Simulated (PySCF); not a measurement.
C3H6, SMILES C=CC. Atoms are numbered in the order given.

```xyz
9

C     -0.1633     1.2269     0.0000
C      0.4541    -0.1314     0.0000
C     -0.2199    -1.2763     0.0000
H      0.1524     1.8017     0.8769
H      0.1524     1.8017    -0.8769
H     -1.2536     1.1701     0.0000
H      1.5429    -0.1629     0.0000
H     -1.3060    -1.2917     0.0000
H      0.2871    -2.2342     0.0000
```
Charge 0, spin multiplicity 1.

Geometry: r2SCAN-D4/def2-TZVP.

Method: M06-2X/def2-TZVPD run with PySCF.

Mulliken values depend strongly on the basis, most of all with diffuse functions as here. ESP charges are fitted to the potential on shells at 1.4 to 2.0 van der Waals radii. Atomic charges (e):

```
atom  meta-Löwdin    IAO  Mulliken  ESP fit
----  -----------  -----  --------  -------
C1          -0.33  -0.42     -1.08    -0.49
C2          -0.09  -0.12      0.24     0.18
C3          -0.27  -0.33     -0.53    -0.66
H4           0.12   0.15      0.27     0.14
H5           0.12   0.15      0.27     0.14
H6           0.11   0.14      0.30     0.16
H7           0.11   0.14      0.20     0.08
H8           0.11   0.14      0.15     0.24
H9           0.12   0.15      0.17     0.22
```
